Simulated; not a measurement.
The input, for the program:

```yaml
crystal:
  periodic: [false, false, false]
  atoms:
    - {symbol: B, position_ang: [0.000000, -0.087749, 0.161333]}
    - {symbol: Al, position_ang: [0.000000, -0.041816, -1.499032]}
    - {symbol: H, position_ang: [0.000000, 0.129566, 1.337698]}
basis:
  gaussian: {orbitals: 6-31G}
magnetization: {spin_polarized: false, initial_magnetization: 1}
correlation: {active_space: {ras: {orbitals: [3, 1, 14], electrons: 7, max_holes: 2, max_particles: 2}, fixed_orbitals: true}}
accuracy: high
scf: {lower_state_search: light}
output: {forces: true}
```

```sh
$ dft run in.yaml --threads 1 --pin off --events-out ev --progress --plain --max-ram 2393MiB
```

Output:

```
525 factors; integrals over basis functions are off by at most 3.5e-9 eV
mean field evaluation 1: about -7262.8979 eV, gradient 8.2e0 eV
mean field evaluation 2: about -7262.9010 eV, gradient 8.2e0 eV
mean field evaluation 4: about -7263.4864 eV, gradient 1.0e0 eV
mean field evaluation 8: about -7263.5753 eV, gradient 1.1e-1 eV
mean field evaluation 16: about -7263.5754 eV, gradient 2.0e-8 eV
mean field evaluation 32: about -7263.3508 eV, gradient 2.4e0 eV
mean field evaluation 64: about -7263.5326 eV, gradient 1.1e-1 eV
mean field evaluation 96: about -7263.5753 eV, gradient 2.2e-2 eV
mean field evaluation 128: about -7263.4384 eV, gradient 1.8e-6 eV
mean field evaluation 160: about -7263.5672 eV, gradient 3.0e-1 eV
mean field -7263.57542788 eV, -266.9314735462 hartree, gradient 2.0e-8 eV, S^2 0.750000; 14 other end points of the search recorded, 0 dependent functions left out
reference -7263.57542788 eV, -266.9314735462 hartree; 10, 9 occupied and 14, 15 virtual orbitals, 525 factors
state -7265.92822038 eV, -267.0179370759 hartree
the calculation of the forces begins
Total energy: -7265.92822038 eV, -267.0179370759 hartree
Atom 0 at     0.000000    -0.087749     0.161333 Å, force     0.000000    -1.715438    12.646613 eV/Å
Atom 1 at     0.000000    -0.041816    -1.499032 Å, force    -0.000000     0.921669   -12.555299 eV/Å
Atom 2 at     0.000000     0.129566     1.337698 Å, force     0.000000     0.793768    -0.091314 eV/Å
Dipole moment:    -0.000000    -0.323045     0.268327 e Å
```

Natural occupations: 1.9744 1.9625 1.8744 0.9884 0.0875 0.0339 0.0256 0.0180 0.0131 0.0074 0.0047 0.0042 0.0021 0.0012 0.0011 0.0007 0.0004 0.0003.

Forces (eV/Å):
```
B     0.000  -1.715  12.647
Al    0.000   0.922 -12.555
H     0.000   0.794  -0.091
```

Ran on 1 thread of Arm Neoverse V2, shared host: 1 s wall, 0.08 GiB peak host memory.
